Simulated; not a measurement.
A run for the program: U-CCSDT(Q)/cc-pVDZ on O3 (SMILES O=[O+][O-]), 2S+1 = 3, a spin state set in the input, which need not be the lowest, at the other state's geometry.

Input:
```yaml
crystal:
  periodic: [false, false, false]
  atoms:
    - {symbol: O, position_ang: [-1.07050387, -0.24094745, 0.00000000]}
    - {symbol: O, position_ang: [-0.01064451, 0.42843715, 0.00000000]}
    - {symbol: O, position_ang: [1.08114838, -0.18748970, 0.00000000]}
basis:
  gaussian:
    orbitals: cc-pVDZ
magnetization: {spin_polarized: true, initial_magnetization: 2}
correlation: {method: ccsdt_q, electrons: outside_noble_gas}
scf: {omitted_lower_state_checks: [cluster_reference]}
```

It printed:

```
WARN dft: RAYON_NUM_THREADS=2 ignored (pool sized by the plan → 2); use --threads N
Functional definition: HF
these checks for a lower state are left out or cut short: cluster_reference
integrals: 0.02 GiB planned
703 factors; integrals over basis functions are off by at most 1.1e-7 eV
mean field: 0.11 GiB planned
mean field evaluation 1: about -6099.0937 eV, gradient 3.0e1 eV
mean field evaluation 2: about -6099.2025 eV, gradient 3.0e1 eV
mean field evaluation 4: about -6102.2755 eV, gradient 3.1e0 eV
mean field evaluation 8: about -6102.3956 eV, gradient 3.5e-1 eV
mean field evaluation 16: about -6102.3991 eV, gradient 6.0e-3 eV
mean field evaluation 32: about -6102.3991 eV, gradient 1.9e-6 eV
mean field evaluation 64: about -6104.4613 eV, gradient 8.9e-1 eV
mean field evaluation 96: about -6102.6873 eV, gradient 1.0e0 eV
mean field evaluation 128: about -6102.3991 eV, gradient 3.4e-5 eV
mean field -6104.47852556 eV, -224.3354480501 hartree, gradient 1.7e-6 eV, S^2 2.015440; 9 other end points of the search recorded, 0 dependent functions left out
3 core orbitals not correlated
reference -6104.47852556 eV, -224.3354480501 hartree; 10, 8 occupied and 29, 31 virtual orbitals, 703 factors
second order -12.75542131 eV of doubles, -0.00000000 eV of singles
coupled cluster: 0.65 GiB planned
cycle   1  -12.96218426 eV  change   -2.1e-1 eV  update   9.6e-2
cycle   2  -13.53677607 eV  change   -5.7e-1 eV  update   4.0e-2
cycle   3  -13.85189733 eV  change   -3.2e-1 eV  update   2.6e-2
cycle   4  -13.83017519 eV  change    2.2e-2 eV  update   1.0e-2
cycle   5  -13.81492104 eV  change    1.5e-2 eV  update   6.1e-3
cycle   6  -13.82291316 eV  change   -8.0e-3 eV  update   2.4e-3
cycle   7  -13.82591039 eV  change   -3.0e-3 eV  update   1.3e-3
cycle   8  -13.82558783 eV  change    3.2e-4 eV  update   7.5e-4
cycle   9  -13.82544297 eV  change    1.4e-4 eV  update   4.9e-4
cycle  10  -13.82554005 eV  change   -9.7e-5 eV  update   2.6e-4
cycle  11  -13.82592688 eV  change   -3.9e-4 eV  update   1.7e-4
cycle  12  -13.82599503 eV  change   -6.8e-5 eV  update   1.3e-4
cycle  13  -13.82596013 eV  change    3.5e-5 eV  update   1.0e-4
cycle  14  -13.82592730 eV  change    3.3e-5 eV  update   7.9e-5
cycle  15  -13.82595394 eV  change   -2.7e-5 eV  update   5.7e-5
cycle  16  -13.82595835 eV  change   -4.4e-6 eV  update   4.2e-5
cycle  17  -13.82596985 eV  change   -1.1e-5 eV  update   2.7e-5
cycle  18  -13.82598563 eV  change   -1.6e-5 eV  update   1.7e-5
cycle  19  -13.82597786 eV  change    7.8e-6 eV  update   9.7e-6
cycle  20  -13.82596777 eV  change    1.0e-5 eV  update   5.7e-6
cycle  21  -13.82596916 eV  change   -1.4e-6 eV  update   3.2e-6
cycle  22  -13.82596907 eV  change    9.4e-8 eV  update   2.0e-6
cycle  23  -13.82597081 eV  change   -1.7e-6 eV  update   1.3e-6
cycle  24  -13.82597249 eV  change   -1.7e-6 eV  update   9.1e-7
perturbative correction -0.04373865 eV, -0.0016073658 hartree
Total energy: -6118.34823670 eV, -224.8451505334 hartree
Checks for a lower state left out: cluster_reference
```

The run converged.

Cost: very roughly 80 core-seconds.
